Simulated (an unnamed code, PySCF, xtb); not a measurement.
Complex: H2O (SMILES O) (first 3 atoms) with CH5N (SMILES CN); geometry from B3LYP-D3(BJ)/def2-TZVP.
(charge 0, multiplicity 1):
```xyz
10

O      0.0363     0.4871     0.4608
H     -0.3013     0.5275     1.3802
H     -0.5208    -0.1525     0.0081
C      0.3512    -0.3833     3.8232
N     -0.5836     0.6038     3.2717
H      1.3349    -0.2235     3.3823
H      0.0244    -1.3830     3.5359
H      0.4481    -0.3528     4.9143
H     -0.3037     1.5452     3.5220
H     -1.5180     0.4652     3.6374
```

Interaction energies are E(AB) − E(A) − E(B) at the monomers' geometry in the complex; basis-set methods are counterpoise corrected.

Codes used: unnamed code (Gaussian orbitals); PySCF for the dispersion terms; xtb for the GFN methods. Each number belongs to the level named beside it.

Task: What interaction energy does GFN2-xTB give?

Result: -5.4 kcal/mol

The unnamed code is a first-principles code.
